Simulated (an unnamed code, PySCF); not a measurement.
Molecule: C5H11O, net charge 0, doublet state. It need not be the lowest isomer of its formula. 
Coordinates optimised at B3LYP-D3(BJ)/def2-TZVP (unnamed code):
```xyz
17

C      2.7969     0.1087     0.4924
C      1.9378    -0.3971    -0.6092
C      0.5948     0.1872    -0.8723
C     -0.4799    -0.2556     0.1441
C     -1.8403     0.3596    -0.1488
O     -2.8284     0.0151     0.8167
H      3.8371    -0.1988     0.3716
H      2.4717    -0.2608     1.4776
H      2.7671     1.2016     0.5517
H      2.1919    -1.3420    -1.0752
H      0.2577    -0.0822    -1.8778
H      0.6570     1.2824    -0.8423
H     -0.1758     0.0248     1.1554
H     -0.5618    -1.3481     0.1268
H     -2.1694     0.0794    -1.1583
H     -1.7739     1.4488    -0.1197
H     -2.9310    -0.9428     0.8195
```
Charge 0, spin multiplicity 2.


Wanted: enthalpy of formation at 298 K (from the atomisation energy, B3LYP-D3(BJ)/def2-TZVP harmonic zero-point and thermal terms from PySCF, and the atoms' enthalpies of formation in the G2/97 table; no spin-orbit terms, and no core term in the frozen-core levels), in kcal/mol. Valence correlation only, unless marked. Open shells are spin-unrestricted. Spin-orbit coupling is left out. Non-relativistic unless marked X2C. The coupled-cluster limit lacks core correlation, which all-electron functionals hold. CBS marks a two-point X^-3 extrapolation of the correlation energy; Hartree-Fock from the larger set. The bracket is a focal-point correction in the basis named.

| level | program | enthalpy of formation at 298 K (kcal/mol) | minus last row |
|---|---|---|---|
| HF/cc-pVQZ | unnamed code | 376.9 | 399.6 |
| BLYP-D4/def2-TZVPD | unnamed code + dftd4 | -16.5 | 6.2 |
| revPBE/def2-TZVPD | unnamed code | 4.3 | 27.0 |
| PBE0/STO-3G | unnamed code | -307.0 | -284.3 |
| PBE0-D3(BJ)/def2-TZVP | unnamed code + dftd3 | -33.7 | -11.0 |
| LC-wPBE-D3(BJ)/def2-TZVPD | unnamed code + dftd3 | -30.3 | -7.6 |
| LC-wPBE/def2-TZVPD | unnamed code | -23.4 | -0.7 |
| wB97M-V/def2-TZVPD | unnamed code | -23.9 | -1.2 |
| B2PLYP-D4/def2-TZVPD | unnamed code + dftd4 | -6.9 | 15.8 |
| B2PLYP/def2-TZVPD | unnamed code | -2.0 | 20.7 |
| PBE-QIDH/def2-TZVPD | unnamed code | -13.7 | 9.0 |
| MP2/STO-3G | unnamed code | -21.3 | 1.4 |
| MP2/cc-pVTZ | unnamed code | -2.5 | 20.2 |
| RI-MP2/CBS(cc-pVTZ,cc-pVQZ) | unnamed code | -39.1 | -16.4 |
| SCS-MP2/STO-3G | unnamed code | -33.1 | -10.4 |
| SCS-MP2/6-31G | unnamed code | 195.2 | 217.9 |
| SCS-MP2/6-31G* | unnamed code | 112.7 | 135.4 |
| SCS-MP2/cc-pVDZ | unnamed code | 83.2 | 105.9 |
| CCSD/6-31G* | unnamed code | 125.9 | 148.6 |
| X2C-CCSD(T)/cc-pVTZ-DK | unnamed code | 15.0 | 37.7 |
| RI-MP2/CBS(cc-pVTZ,cc-pVQZ)+[CCSD(T)-MP2]/cc-pVTZ | unnamed code | -22.7 | 0.0 |
